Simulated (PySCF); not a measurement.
Lewis adducts of B(CH3)3. Isolated molecules, 0 K electronic values unless said otherwise. One relaxed conformer stands for each flexible species; it need not be the lowest. Strings in code marks are SMILES.

Computed with B3LYP-D3(BJ)/def2-TZVP // B3LYP-D3(BJ)/def2-SVP run with PySCF. All candidates: neutral, multiplicity 1. B3LYP has the VWN-RPA correlation part, as in Gaussian. Excitations are Tamm–Dancoff values on a coarser integration grid. The basis has no diffuse functions, so Rydberg states are missing or too high.

| Item | Result |
|---|---|
| S1 excitation (TDA) | 6.50 eV |
| HOMO | -7.44 eV |
| T1 excitation (TDA) | 6.40 eV |

Name which member has these values.
A. [B(CH3)3(O(CH3)2)]
B. `c1ccncc1`
C. [B(CH3)3(pyridine)]
D. [B(CH3)3(CH3OH)]

D, [B(CH3)3(CH3OH)]. The others give [B(CH3)3(O(CH3)2)]: 7.13 eV, -7.46 eV, 7.00 eV; [B(CH3)3(pyridine)]: 4.11 eV, -6.88 eV, 3.67 eV; `c1ccncc1`: 4.81 eV, -7.16 eV, 4.11 eV
